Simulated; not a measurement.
# ClNO: the cost of one run

Computed with an electronic-structure code, driven from Python. Level of theory: r2SCAN0/aug-cc-pVDZ.

## 1. The system

Bond lengths: O1–N2 1.235 Å, N2–Cl3 1.728 Å. Angles: O1–N2–Cl3 111.0°.

Input file clno.xyz:

```xyz
3

O    -1.11480   -0.32730    0.00000
N    -0.22550    0.52970    0.00000
Cl    1.34030   -0.20240    0.00000
```

## 2. The code

The input, ip.py:

```python
import dft


def single_point(molecule, charge=0, unpaired=0):
    calc = molecule.calculation().basis(gaussian="aug-cc-pVDZ").functional("r2scan0")
    if charge:
        calc = calc.charge(charge)
    if unpaired:
        calc = calc.spin("collinear", total=unpaired)
    report = calc.run().report
    if report["published_state_doubts"]:
        print("  doubts:", report["published_state_doubts"])
    return report["free_energy_ev"]


def main() -> None:
    mol = dft.Crystal.molecule_from_extxyz("clno.xyz")

    parent = single_point(mol, 0, 0)
    cation = single_point(mol, 1, 1)
    print(f"E(N)   = {parent:.5f} eV")
    print(f"E(N-1) = {cation:.5f} eV  (1 unpaired)")
    print(f"vertical ionisation energy {cation - parent:.3f} eV")
    anion = single_point(mol, -1, 1)
    print(f"E(N+1) = {anion:.5f} eV  (1 unpaired)")
    print(f"vertical electron affinity {parent - anion:.3f} eV" + ("" if anion < parent else " (unbound in this basis)"))
    print(f"fundamental gap IP - EA = {cation + anion - 2 * parent:.3f} eV")


if __name__ == "__main__":
    main()
```

## 3. The calls as engine input

The package turns the script's settings into the engine's input (first run):

```yaml
crystal:
  periodic: [false, false, false]
  atoms:
    - { symbol: O, position_ang: [-1.1148, -0.3273, 0.0] }
    - { symbol: "N", position_ang: [-0.2255, 0.5297, 0.0] }
    - { symbol: Cl, position_ang: [1.3403, -0.2024, 0.0] }
basis:
  gaussian:
    orbitals: aug-cc-pVDZ
hamiltonian:
  xc: r2scan0
```

## 4. Running it

On the command line:

```console
python ip.py
```

**Question.** How long does this script take on 1 thread of AMD EPYC 7R43 (Zen 3), shared host, and how much memory does it need?

About 15 s, with a peak of 0.25 GiB.
